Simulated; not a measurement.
Zinc-blende BeTe was calculated with LC-ωPBE (plane waves, PAW).

Settings: plane-wave cutoff 460 eV, 8×8×8 k mesh, Fermi–Dirac smearing 0.01 eV, scalar-relativistic PAW data made under PBE.

The cell is scaled about its equilibrium volume:

```csv
V (Å³/atom),P (GPa),direct gap at Γ (eV),smallest gap on the k mesh (eV)
20.614,4.02,8.913,6.621
21.157,1.97,8.954,6.698
21.699,0.16,8.991,6.770
22.115,-1.09,9.017,6.823
22.784,-2.88,9.053,6.901
```

The fundamental gap (6.78 eV at the equilibrium volume, on the SCF mesh) lies elsewhere than Γ–Γ.

Spin–orbit coupling is not included; with these elements it can move the gap by several tenths of an eV or more.
